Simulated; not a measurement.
# Band gap of rutile PbO2 at several levels of theory

No measured gap is used here.

| level (code) | value (eV) | cell (Å³/atom) |
|---|---|---|
| LDA | 0.01 | 13.88 |
| LDA+SOC | 0.01 | 13.88 |
| PBE | 0.02 | 13.88 |
| RPBE | 0.02 | 13.88 |
| rVV10 | 0.01 | 14.95 |
| r²SCAN+SOC | 0.03 | 13.88 |
| PBE0 | … | 14.10 |

What belongs in the gaps?


- PBE0, value (eV): 0.56

Computed values are for a static lattice. Spin–orbit coupling is included only where a level's name says +SOC; with heavier elements it mostly lowers gaps and can invert bands. A gap of zero means that the bands touch or overlap; how far they overlap is not shown.  The gaps are read on the k mesh of each run alone and can be too large: the 0.01 to 0.03 eV of the levels other than PBE0 can't be told from zero, since the bands may touch or overlap between the mesh points. PBE0 was run on a coarser mesh (6×6×8) than the others: hybrids on metals are sensitive to the k mesh and can open a false gap. Values are at the measured cell (atoms relaxed with PBEsol); rVV10 at the level's own relaxed cell; PBE0 at the r²SCAN cell. Cutoffs and k meshes differ between the levels. The program's density-functional and Hartree–Fock values are scalar-relativistic unless marked +SOC, with PAW data made under PBE.
